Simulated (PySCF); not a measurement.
PySCF input (CCSD(T)/cc-pVDZ):

```python
from pyscf import gto, scf, mp, cc as ccmod

mol = gto.M(
    atom='''
    C     0.00000000    0.00000000    0.00000000
    ''',
    basis='cc-pvdz',
    charge=0,
    spin=2,
    symmetry='D2h',
    verbose=4,
)

mf = scf.UHF(mol)
mf.conv_tol = 1e-10
mf.max_cycle = 100
mf.kernel()
mp2 = mp.MP2(mf, frozen=1).run()
cc = ccmod.CCSD(mf, frozen=1)
cc.max_cycle = 100
cc.kernel()
et = cc.ccsd_t()
print(f'E(CCSD(T)) = {cc.e_tot + et:.9f}')
```

End of the output:

```
Extra cycle  E= -37.686544437314  delta_E= -3.13e-13  |g|= 1.82e-07  |ddm|= 6.76e-07
converged SCF energy = -37.686544437314  <S^2> = 2.0063146  2S+1 = 3.0042068

******** <class 'pyscf.mp.ump2.UMP2'> ********
nocc = (np.int64(3), np.int64(1)), nmo = (13, 13)
frozen orbitals 1
E(UMP2) = -37.7383096930842  E_corr = -0.0517652557701986
E(SCS-UMP2) = -37.7405775478349  E_corr = -0.0540331105208649
E_corr(same-spin) = -0.00932907277312319
E_corr(oppo-spin) = -0.0424361829970754

******** <class 'pyscf.cc.uccsd.UCCSD'> ********
CC2 = 0
CCSD nocc = (np.int64(3), np.int64(1)), nmo = (13, 13)
frozen orbitals 1
max_cycle = 100
direct = 0
conv_tol = 1e-07
conv_tol_normt = 1e-06
diis_space = 6
diis_start_cycle = 0
diis_start_energy_diff = 1e+09
Init t2, MP2 energy = -0.0517652550626726
Init E_corr(UCCSD) = -0.051765255062694
cycle = 1  E_corr(UCCSD) = -0.0657456844696323  dE = -0.0139804294  norm(t1,t2) = 0.0464404
cycle = 2  E_corr(UCCSD) = -0.0699984677945564  dE = -0.00425278332  norm(t1,t2) = 0.0197546
cycle = 3  E_corr(UCCSD) = -0.0729558996790066  dE = -0.00295743188  norm(t1,t2) = 0.00985867
cycle = 4  E_corr(UCCSD) = -0.072896965704255  dE = 5.89339748e-05  norm(t1,t2) = 0.00146228
cycle = 5  E_corr(UCCSD) = -0.0729109846008575  dE = -1.40188966e-05  norm(t1,t2) = 0.000217859
cycle = 6  E_corr(UCCSD) = -0.0729041945928656  dE = 6.79000799e-06  norm(t1,t2) = 3.29953e-05
cycle = 7  E_corr(UCCSD) = -0.0729072732822132  dE = -3.07868935e-06  norm(t1,t2) = 7.98171e-06
cycle = 8  E_corr(UCCSD) = -0.0729063922090861  dE = 8.81073127e-07  norm(t1,t2) = 2.93052e-06
cycle = 9  E_corr(UCCSD) = -0.0729063964706095  dE = -4.26152348e-09  norm(t1,t2) = 3.42084e-07
UCCSD converged
E(UCCSD) = -37.75945083378465  E_corr = -0.07290639647060955
UCCSD(T) correction = -0.00092628473320469
E(CCSD(T)) = -37.760377119
```
